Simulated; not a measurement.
**Ga3H (H-bridged), triplet: the ladder up to UCCSDT(Q)**

Geometry: displaced at random from a stationary point.

```yaml
atoms:
  - { symbol: Ga, position_ang: [-0.0220, -0.6922, 1.5547] }
  - { symbol: Ga, position_ang: [-0.0195, 1.3434, 0.0105] }
  - { symbol: Ga, position_ang: [0.0251, -0.6491, -1.5651] }
  - { symbol: H, position_ang: [1.1384, -0.1473, -0.0023] }
```

Basis cc-pVDZ. Correlated methods freeze the noble-gas cores and the filled d shells of p-block atoms, which leaves 10 electrons in 44 orbitals. Prefix R: restricted or restricted open-shell reference; prefix U: unrestricted. No spin–orbit coupling is included, and no scalar relativity.

Full CI isn't at hand for all of this; UCCSDT(Q) serves as the reference, and is uncertain by the last step of the cluster series or more. The frozen core follows each run's orbitals, which can shift R against U totals by a few meV for light atoms and by up to 0.1 eV past Ca.

```
UHF ⟨S²⟩                          : 2.071
T1 diagnostic (RCCSD)             : 0.0340
largest doubles amplitude (RCCSD) : 0.060
T1 diagnostic (UCCSD)             : 0.0374
```

| level | E − E(UCCSDT(Q)) (meV) | wall time |
| --- | --- | --- |
| UHF | 5492 | – |
| UMP2 | 1356 | – |
| UCCSD | 345 | – |
| UCCSD(T) | 74 | 91 s |
| UCCSDT | 23 | – |

Run but not shown, since their state, orbitals or frozen core can't be matched to the reference's or they repeat it: RHF, RMP2, RCCSD, RCCSD(T), BCCD(T), RCCSDT, RCCSDT(Q).

Times hold each run's SCF and search for its determinant on a shared host, so for small cases they say little of a method's own cost; they ran on 1 thread of Intel Xeon Platinum 8175M. Some runs computed forces too.
